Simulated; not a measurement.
**One shape, several levels: triplet C2H3N3**

Aim: a comparison of 6 runs (UBHLYP/def2-SVP, UBLYP/def2-SVP, UHSE06/def2-SVP, UPBE0/def2-SVP, RPA@PBE0/def2-SVP, UMP2/def2-SVP) of triplet C2H3N3. 

Program for the calculation: unnamed code.

53 further runs of the same task are left out: 53 set aside as unsound or not needed. Runs told in other sessions of the task aren't counted.

### Step 1. The molecule

The species is C2H3N3 (8 atoms), meant as a triplet with charge 0. As SMILES of the parent species, `c1nc[nH]n1`. Geometry: relaxed at PBE0-D4/def2-TZVP. That shape belongs to the parent species and isn't relaxed for this state.

Bond lengths: C1–N2 1.355 Å, N2–C3 1.313 Å, C3–N4 1.340 Å, C1–N5 1.316 Å, N4–N5 1.340 Å, C1–H6 1.079 Å, C3–H7 1.080 Å, N4–H8 1.005 Å. Some angles: C1–N2–C3 102.7°, N2–C1–N5 115.0°, N2–C3–N4 109.8°, C3–N4–N5 110.5°, C1–N5–N4 102.0°, N2–C1–H6 123.3°, N5–C1–H6 121.6°, N2–C3–H7 126.7°, N4–C3–H7 123.6°, C3–N4–H8 129.4°.

### Step 2. The energy at UBHLYP/def2-SVP (run 1)

run.yaml

```yaml
crystal:
  periodic: [false, false, false]
  atoms:
    - {symbol: C, position_ang: [-0.530960, 1.103010, -0.164660]}
    - {symbol: N, position_ang: [0.765900, 0.955480, 0.199070]}
    - {symbol: C, position_ang: [0.902380, -0.348850, 0.256780]}
    - {symbol: "N", position_ang: [-0.258410, -0.940460, -0.057820]}
    - {symbol: "N", position_ang: [-1.193820, -0.021370, -0.332430]}
    - {symbol: H, position_ang: [-1.000220, 2.063970, -0.309960]}
    - {symbol: H, position_ang: [1.798670, -0.892590, 0.514800]}
    - {symbol: H, position_ang: [-0.483540, -1.919190, -0.105790]}
basis:
  gaussian:
    orbitals: def2-SVP
magnetization:
  spin_polarized: true
  initial_magnetization: 2
hamiltonian:
  xc: {name: BHLYP}
accuracy: high
output: {orbitals: {seedname: orbitals}}
```

On the command line:

```sh
$ dft run run.yaml --threads 1 --pin off --max-ram 3480MiB --events-out events.jsonl --progress --plain --runs-dir runs
```

The program printed:

```text
Warning: RAYON_NUM_THREADS=1 ignored (pool sized by the plan → 1); use --threads N
Functional definition: BHLYP
  name "BHLYP"
  parameter a = 0.5
  exchange = (1 - a)*b88_x + a*exact_x
  correlation = lyp_c
2085 factors; integrals over basis functions are off by at most 3.4e-9 eV
mean field evaluation 1: about -6575.1459 eV, gradient 2.5e1 eV
mean field evaluation 2: about -6576.1235 eV, gradient 2.2e1 eV
mean field evaluation 4: about -6578.2642 eV, gradient 2.2e0 eV
mean field evaluation 8: about -6578.3497 eV, gradient 1.8e-1 eV
mean field evaluation 16: about -6578.3542 eV, gradient 3.5e-3 eV
mean field evaluation 32: about -6578.3542 eV, gradient 8.8e-8 eV
mean field -6578.35423077 eV, -241.7500590123 hartree, gradient 8.8e-8 eV, S^2 2.074860; 2 other end points of the search recorded, 0 dependent functions left out
reference -6578.35425303 eV, -241.7500598304 hartree; 19, 17 occupied and 66, 68 virtual orbitals, 2085 factors
Total energy: -6578.35425303 eV, -241.7500598304 hartree
```

Run time: 12 s. Hardware: 1 thread of Arm Neoverse V1, shared host; peak memory 0.38 GiB.

### Step 3. The energy at UBLYP/def2-SVP (run 2)

input.yaml

```yaml
crystal:
  periodic: [false, false, false]
  atoms:
    - {symbol: C, position_ang: [-0.530960, 1.103010, -0.164660]}
    - {symbol: N, position_ang: [0.765900, 0.955480, 0.199070]}
    - {symbol: C, position_ang: [0.902380, -0.348850, 0.256780]}
    - {symbol: "N", position_ang: [-0.258410, -0.940460, -0.057820]}
    - {symbol: "N", position_ang: [-1.193820, -0.021370, -0.332430]}
    - {symbol: H, position_ang: [-1.000220, 2.063970, -0.309960]}
    - {symbol: H, position_ang: [1.798670, -0.892590, 0.514800]}
    - {symbol: H, position_ang: [-0.483540, -1.919190, -0.105790]}
basis:
  gaussian:
    orbitals: def2-SVP
total_charge: 0
magnetization:
  spin_polarized: true
  initial_magnetization: 2
hamiltonian:
  xc: {name: BLYP}
accuracy: high
output: {orbitals: {seedname: orbitals}}
```

On the command line:

```sh
$ dft run input.yaml --threads 1 --pin off --max-ram 3480MiB --events-out events.jsonl --progress --plain --runs-dir runs
```

The program printed:

```text
Warning: RAYON_NUM_THREADS=1 ignored (pool sized by the plan → 1); use --threads N
Functional definition: BLYP
  name "BLYP"
  parameter beta = 0.0042
  parameter a = 0.04918
  parameter b = 0.132
  parameter c = 0.2533
  parameter d = 0.349
  exchange = b88_x(beta = beta)
  correlation = lyp_c(a = a, b = b, c = c, d = d)
2085 factors; integrals over basis functions are off by at most 3.4e-9 eV
mean field evaluation 1: about -6573.0778 eV, gradient 3.8e1 eV
mean field evaluation 2: about -6550.5261 eV, gradient 7.1e1 eV
mean field evaluation 4: about -6579.4319 eV, gradient 1.1e1 eV
mean field evaluation 8: about -6580.0750 eV, gradient 1.6e0 eV
mean field evaluation 16: about -6580.0841 eV, gradient 3.7e-3 eV
mean field evaluation 32: about -6577.8410 eV, gradient 1.2e1 eV
mean field evaluation 64: about -6579.2480 eV, gradient 9.2e-1 eV
mean field -6580.08408313 eV, -241.8136299139 hartree, gradient 6.0e-8 eV, S^2 2.014700; 8 other end points of the search recorded, 0 dependent functions left out
reference -6580.08412976 eV, -241.8136316274 hartree; 19, 17 occupied and 66, 68 virtual orbitals, 2085 factors
Total energy: -6580.08412976 eV, -241.8136316274 hartree
```

Wall time 16 s (1 thread of Arm Neoverse V1, shared host); peak memory 0.29 GiB.

Runs 3 to 4 aren't shown in full; the table further down has their settings and results.

### Step 4. The energy at RPA@PBE0/def2-SVP (run 5)

Edit run.yaml of step 2 so:

```diff
@@ -6,4 +6,4 @@
     - {symbol: C, position_ang: [0.902380, -0.348850, 0.256780]}
-    - {symbol: "N", position_ang: [-0.258410, -0.940460, -0.057820]}
-    - {symbol: "N", position_ang: [-1.193820, -0.021370, -0.332430]}
+    - {symbol: N, position_ang: [-0.258410, -0.940460, -0.057820]}
+    - {symbol: N, position_ang: [-1.193820, -0.021370, -0.332430]}
     - {symbol: H, position_ang: [-1.000220, 2.063970, -0.309960]}
@@ -18,4 +18,6 @@
 hamiltonian:
-  xc: {name: BHLYP}
+  xc: {name: PBE0}
+correlation:
+  method: rpa
+  frozen_orbitals: {C: 1, H: 0, "N": 1}
 accuracy: high
-output: {orbitals: {seedname: orbitals}}
```

On the command line:

```sh
$ dft run run.yaml --threads 1 --pin off --max-ram 3480MiB --events-out events.jsonl --progress --plain --runs-dir runs
```

The program printed, cut to the lines that bear on the results:

```text
Warning: RAYON_NUM_THREADS=1 ignored (pool sized by the plan → 1); use --threads N
Functional definition: PBE0
  name "PBE0"
[...]
2085 factors; integrals over basis functions are off by at most 3.4e-9 eV
[...]
mean field -6574.85658294 eV, -241.6215228250 hartree, gradient 9.3e-8 eV, S^2 2.041002; 6 other end points of the search recorded, 0 dependent functions left out
5 core orbitals not correlated: weight in the atoms' cores, before any rotation towards them, 1.000 or more for the frozen orbitals, at most 0.000 for the correlated occupied ones
reference -6542.91358733 eV, -240.4476393882 hartree; 14, 12 occupied and 66, 68 virtual orbitals, 2085 factors
Total energy: -6569.66667793 eV, -241.4307973338 hartree
```

It took 26 s on 1 thread of Arm Neoverse V1, shared host; peak memory 0.41 GiB.

### Step 5. The energy at UMP2/def2-SVP (run 6)

in.yaml

```yaml
basis:
  gaussian: {orbitals: def2-SVP}
crystal:
  periodic: [false, false, false]
  atoms:
    - {symbol: C, position_ang: [-0.530960, 1.103010, -0.164660]}
    - {symbol: N, position_ang: [0.765900, 0.955480, 0.199070]}
    - {symbol: C, position_ang: [0.902380, -0.348850, 0.256780]}
    - {symbol: "N", position_ang: [-0.258410, -0.940460, -0.057820]}
    - {symbol: N, position_ang: [-1.193820, -0.021370, -0.332430]}
    - {symbol: H, position_ang: [-1.000220, 2.063970, -0.309960]}
    - {symbol: H, position_ang: [1.798670, -0.892590, 0.514800]}
    - {symbol: H, position_ang: [-0.483540, -1.919190, -0.105790]}
magnetization: {spin_polarized: true, initial_magnetization: 2}
correlation: {method: mp2, frozen_orbitals: {C: 1, H: 0, "N": 1}}
accuracy: high
```

On the command line:

```sh
$ dft run in.yaml --threads 1 --pin off --max-ram 3480MiB --events-out events.jsonl --progress --plain --runs-dir runs
```

The program printed:

```text
Warning: RAYON_NUM_THREADS=1 ignored (pool sized by the plan → 1); use --threads N
Functional definition: HF
  name "HF"
  exchange = exact_x
  correlation = 0
2085 factors; integrals over basis functions are off by at most 3.4e-9 eV
mean field evaluation 1: about -6540.1002 eV, gradient 2.2e1 eV
mean field evaluation 2: about -6540.1093 eV, gradient 2.2e1 eV
mean field evaluation 4: about -6543.2091 eV, gradient 4.1e0 eV
mean field evaluation 8: about -6543.7679 eV, gradient 4.8e-1 eV
mean field evaluation 16: about -6543.7810 eV, gradient 4.3e-7 eV
mean field evaluation 32: about -6541.4990 eV, gradient 1.6e1 eV
mean field -6543.78103915 eV, -240.4795176548 hartree, gradient 1.9e-8 eV, S^2 2.235252; 4 other end points of the search recorded, 0 dependent functions left out
5 core orbitals not correlated: weight in the atoms' cores, before any rotation towards them, 1.000 or more for the frozen orbitals, at most 0.000 for the correlated occupied ones
reference -6543.78103915 eV, -240.4795176548 hartree; 14, 12 occupied and 66, 68 virtual orbitals, 2085 factors
second order -18.07802952 eV of doubles, -0.00000000 eV of singles
Total energy: -6561.85906867 eV, -241.1438729859 hartree
```

Run time: 6.6 s. Hardware: 1 thread of Arm Neoverse V1, shared host; peak memory 0.29 GiB.

### Step 6. All runs side by side

| run | level | frozen core orbitals | energy (Eh) | HOMO energy (eV) | ⟨S²⟩ | wall time |
| --- | --- | --- | --- | --- | --- | --- |
| 1 | UBHLYP/def2-SVP | – | -241.750060 | -4.03 | 2.075 | 12 s |
| 2 | UBLYP/def2-SVP | – | -241.813632 | -1.34 | 2.015 | 16 s |
| 3 | UHSE06/def2-SVP | – | -241.609435 | -2.47 | 2.040 | 17 s |
| 4 | UPBE0/def2-SVP | – | -241.621523 | -2.87 | 2.041 | 16 s |
| 5 | RPA@PBE0/def2-SVP | 5 | -241.430797 | – | 2.041 | 26 s |
| 6 | UMP2/def2-SVP | 5 | -241.143873 | – | 2.235 | 6.6 s |

### Step 7. Summary of results

| quantity | value |
| --- | --- |
| run 6: total energy | -241.14387 Eh |
| run 6: correlation energy (5 core orbitals frozen) | -664.4 mEh |
| run 6: ⟨S²⟩ of the reference determinant | 2.235 |

**Reading.** Totals of different functionals can't be ranked against each other. Spin contamination of the reference: run 6 ⟨S²⟩ = 2.24. All runs together took 93 s, the longest 26 s.
